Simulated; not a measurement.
Litharge SnO: smallest direct gap on the k points sampled by level of theory

No measured gap is used here.

```tsv
level (code)	value (eV)	cell (Å³/atom)
LDA+SOC	1.99	17.46
PBE+SOC	1.99	17.46
PBEsol+SOC	1.93	17.46
revPBE	1.83	20.48
RPBE	1.84	22.04
rVV10	2.02	18.72
r²SCAN+SOC	2.32	17.46
r²SCAN+rVV10	2.19	17.15
HISS	3.03	17.46
PBE0+SOC	3.33	17.46
Hartree–Fock	9.69	26.87
G0W0@HSE06	3.23	17.46
```

At these levels the smallest gap on the sampled k points is indirect and lower (band edges between those points could narrow it further, or close the smallest ones): LDA+SOC 0.13, PBE+SOC 0.06, PBEsol+SOC 0.03, revPBE 1.00, RPBE 1.52, rVV10 0.38, r²SCAN+SOC 0.18, r²SCAN+rVV10 0.01, HISS 0.58, PBE0+SOC 1.04, Hartree–Fock 9.33, G0W0@HSE06 0.91 eV. Computed values are for a static lattice. Spin–orbit coupling is included only where a level's name says +SOC; with heavier elements it mostly lowers gaps and can invert bands.  revPBE, RPBE, rVV10, Hartree–Fock: the relaxed cell of this layered solid lies over 5 % above the published volume (under Hartree–Fock the layers move far apart), so these gaps also reflect the wider layer spacing. revPBE, RPBE, Hartree–Fock: the cell comes from a level without a dispersion term, which matters for the spacing of layers, chains or molecules. G0W0@HSE06: filled d or f shells below the valence bands can shift G0W0 gaps through exchange with them, which wasn't tested here. G0W0@HSE06: GW on a hybrid start was not checked against another program. Values are at the measured cell; revPBE at the level's own relaxed cell; RPBE at the level's own equilibrium cell; rVV10 at the level's own relaxed cell; r²SCAN+rVV10 at the level's own relaxed cell; Hartree–Fock at the level's own relaxed cell. Cutoffs and k meshes differ between the levels. The program's density-functional and Hartree–Fock values are scalar-relativistic unless marked +SOC, with PAW data made under PBE.

The program is a quantum-chemistry and plane-wave code.
